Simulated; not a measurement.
# AlH6P: ladder of methods at one geometry in Python

How do the methods compare on AlH6P, in result and in cost? Wanted for AlH6P: a ladder of methods at one geometry. SMILES: [AlH3-][PH3+].

Computed with an electronic-structure code through its Python package. The levels of theory stand in the script.

## (1) The system

Bond lengths: Al1–P2 2.253 Å, Al1–H3 1.546 Å, Al1–H4 1.560 Å, Al1–H5 1.636 Å, P2–H6 1.425 Å, P2–H7 1.427 Å, P2–H8 1.367 Å. Angles: Al1–P2–H6 109.8°, Al1–P2–H7 108.2°, Al1–P2–H8 111.1°, H6–P2–H7 108.7°, H6–P2–H8 109.0°, H7–P2–H8 110.0°, P2–Al1–H3 113.8°, P2–Al1–H4 109.5°, P2–Al1–H5 110.0°, H3–Al1–H4 108.3°, H3–Al1–H5 109.0°, H4–Al1–H5 105.8°.

No structure file is read: the coordinates are typed or built in the script.

## (2) The script

File run_methods.py:

```python
# -*- coding: utf-8 -*-
from pathlib import Path

import dft as az
import numpy as np


def main():
    system = (
        az.Crystal.molecule()
        .atom("Al", (-0.3335, 0.0898, -1.0376))
        .atom("P", (0.3787, -0.1559, 1.0856))
        .atom("H", (0.4077, -0.8091, -2.0532))
        .atom("H", (-1.8579, -0.2335, -1.1175))
        .atom("H", (-0.1847, 1.6524, -1.4996))
        .atom("H", (0.8672, 1.0891, 1.5778))
        .atom("H", (1.4471, -1.102, 1.0917))
        .atom("H", (-0.6325, -0.5879, 1.8969))
    )

    calculation = system.calculation().basis(gaussian="cc-pVDZ")

    print("functional    E (Ha)        dipole (D)   HOMO (eV)  LUMO (eV)")
    for name in ["pbe", "hse06", "lc_wpbe", "lda", "cam_b3lyp"]:
        report = calculation.functional(name).forces().orbitals().run(runs_dir="runs").report
        lines = Path(report["orbitals_path"]).read_text().splitlines()
        field_of = lambda key: [line.split("=")[1].strip() for line in lines if line.startswith(key)]
        orbitals = [(27.211386 * float(e), s, float(n)) for e, s, n in zip(field_of("Ene="), field_of("Spin="), field_of("Occup="))]
        homo = max(e for e, _, n in orbitals if n > 0.5)
        lumo = min(e for e, _, n in orbitals if n < 0.5)
        dipole = 4.803205 * np.linalg.norm(report["charge_distribution"]["dipole_moment_e_ang"])
        print(f"{name:10s} {report['free_energy_ev'] / 27.211386246:14.6f} {dipole:9.3f} {homo:11.3f} {lumo:10.3f}")


if __name__ == "__main__":
    main()
```

## (3) What the engine is handed

The engine receives this input (first run):

```yaml
crystal:
  periodic: [false, false, false]
  atoms:
    - { symbol: Al, position_ang: [-0.3335, 0.0898, -1.0376] }
    - { symbol: P, position_ang: [0.3787, -0.1559, 1.0856] }
    - { symbol: H, position_ang: [0.4077, -0.8091, -2.0532] }
    - { symbol: H, position_ang: [-1.8579, -0.2335, -1.1175] }
    - { symbol: H, position_ang: [-0.1847, 1.6524, -1.4996] }
    - { symbol: H, position_ang: [0.8672, 1.0891, 1.5778] }
    - { symbol: H, position_ang: [1.4471, -1.102, 1.0917] }
    - { symbol: H, position_ang: [-0.6325, -0.5879, 1.8969] }
basis:
  gaussian:
    orbitals: cc-pVDZ
hamiltonian:
  xc: pbe
output:
  orbitals: {}
  forces: true
```

## (4) Running it

Command:

```
$ python run_methods.py
```

Output:

```text
functional    E (Ha)        dipole (D)   HOMO (eV)  LUMO (eV)
pbe           -586.994339     6.766      -5.792     -1.577
hse06         -587.047141     7.012      -6.574     -1.091
lc_wpbe       -587.132407     7.287      -9.692      1.548
lda           -584.915040     6.697      -5.829     -1.658
cam_b3lyp     -587.315499     7.170      -8.307      0.427
```

It took 9.8 s on 1 thread of Arm Neoverse V1, shared host; peak memory 0.2 GiB.

## (5) What changed from run to run

The engine's inputs for some of the other runs:

Run 2, against run 1:

```diff
@@ -16 +16 @@
-  xc: pbe
+  xc: hse06
```

Run 3, against run 1:

```diff
@@ -16 +16 @@
-  xc: pbe
+  xc: lc_wpbe
```

Run 4, against run 1:

```diff
@@ -16 +16 @@
-  xc: pbe
+  xc: lda
```

## (6) The engine's runs

From the records of these 5 runs:

```tsv
run	functional	energy (eV)	SCF cycles	CPU time (s)
1	pbe	-15972.9297	15	1.5
2	hse06	-15974.3665	14	2.3
3	lc_wpbe	-15976.6867	13	1.9
4	lda	-15916.3491	16	1
5	cam_b3lyp	-15981.6689	15	2.5
```

Totals hang on method, basis and potentials, so only like runs compare.

The fields below are those of run 1.

## (7) Pictures from the orbitals

The fields below are evaluated on a grid from the run's orbitals.

Frontier orbitals at PBE/cc-pVDZ, with the share of their density that lies nearest to each atom:

```tsv
orbital	energy (eV)	lies on
HOMO-1	-5.97	H3 49 %; H4 30 %; Al1 11 %
HOMO	-5.79	H5 54 %; H4 28 %; Al1 11 %
LUMO	-1.58	P2 29 %; H6 25 %; H7, H8 about 15 % each
```

ELF in a plane through or near 4 of the atoms.

Ten even steps from ' ' (0.00) to '@' (1.00):
```
                                                        
                                                        
                                ..--====--..            
              ::::..          --##@@@@@@@@%%++::        
          ..==##%%##--      ..++@@@@@@@@@@@@@@++..      
        ::##@@@@@@@@%%--    ..##@@@@@@@@@@@@@@%%==      
        ==%%@@@@@@@@@@**..  ::##@@@@@@@@@@@@@@@@++      
      ..--##@@@@@@@@@@**--::::++%%@@@@@@@@@@@@##--      
        ..==##%%@@%%##++++++------++**%%%%##==::        
        ..::--==++==--++####==..    ..--::::..          
        ..::==++**++==++####==..  ....====::..          
      ..::++%%@@@@@@%%****++----==**%%@@@@%%##--..      
      ..==%%@@@@@@@@@@##--::::++@@@@@@@@@@@@@@%%==      
        ==%%@@@@@@@@@@**..  ::**@@@@@@@@@@@@@@@@++      
        ..**@@@@@@@@##::    ..**@@@@@@@@@@@@@@%%--      
            --++**++::        --%%@@@@@@@@@@##--        
              ......          ..++##%%%%%%**--..        
                                  ........              
                                                        
                                                        
```
The map spans 8.6 Å across and 7.9 Å up, centred on the molecule. Atoms in the plane (x, y in Å): H3 (1.7, -1.2), H5 (1.7, 1.4), H6 (-1.6, 1.2), H7 (-1.6, -1.1).

log10 of the density (e/Å³) in the same plane.

Values, 10 rows by 14 columns:
```
-4.0 -4.0 -4.0 -4.0 -4.0 -4.0 -4.0 -4.0 -3.8 -3.7 -3.8 -4.0 -4.0 -4.0
-4.0 -4.0 -4.0 -3.5 -3.2 -3.3 -3.4 -3.0 -2.6 -2.4 -2.5 -2.9 -3.4 -4.0
-4.0 -4.0 -2.9 -2.2 -1.8 -2.0 -2.4 -2.2 -1.7 -1.3 -1.4 -2.0 -2.7 -3.6
-4.0 -3.2 -2.1 -1.1 -0.4 -0.7 -1.4 -1.4 -0.8 -0.1 -0.4 -1.3 -2.2 -3.2
-4.0 -2.9 -1.9 -1.0 -0.3 -0.3 -0.6 -0.9 -0.7 -0.5 -0.8 -1.4 -2.2 -3.2
-3.9 -2.8 -1.8 -1.0 -0.4 -0.3 -0.5 -0.8 -0.6 -0.6 -0.9 -1.5 -2.3 -3.2
-4.0 -3.0 -1.9 -0.9  0.0 -0.3 -0.9 -1.1 -0.6  0.0 -0.3 -1.2 -2.1 -3.2
-4.0 -3.6 -2.5 -1.7 -1.1 -1.3 -1.9 -1.8 -1.2 -0.8 -1.0 -1.6 -2.4 -3.4
-4.0 -4.0 -3.4 -2.9 -2.5 -2.6 -2.9 -2.6 -2.2 -2.0 -2.1 -2.4 -3.0 -3.9
-4.0 -4.0 -4.0 -4.0 -4.0 -4.0 -4.0 -3.6 -3.3 -3.2 -3.3 -3.6 -4.0 -4.0
```
The map spans 8.6 Å across and 7.9 Å up, centred on the molecule. Atoms in the plane (x, y in Å): H3 (1.7, -1.2), H5 (1.7, 1.4), H6 (-1.6, 1.2), H7 (-1.6, -1.1).

On the surface of density 0.002 e/bohr³ the electrostatic potential runs from -1.39 to 2.30 V.

## (8) Summary of results

| quantity | value |
| --- | --- |
| runs compared | 5 |
| HOMO-LUMO gap of the mean field (PBE/cc-pVDZ) | 4.21 eV |

**Reading.** All 5 runs converged, in 13 to 16 cycles. What to keep in mind:
- The geometry is a force-field or estimated start, not a minimum of this method, and the basis set is short of its limit. A lower total doesn't mark the better method: functionals have no common bound, and MP2 and coupled cluster aren't variational.
- Levels such as HOMO and LUMO are orbital energies: with these approximate functionals they aren't the ionisation energy and electron affinity, and their gap isn't the fundamental gap.
- For Al to Cl the sets with a tight d function, cc-pV(X+d)Z, are usual.
- hse06 follows the composition of plane-wave codes, whose totals differ by tens of mHa, up to about 0.1 Ha, from the form usual in Gaussian-basis programs (wpbeh).
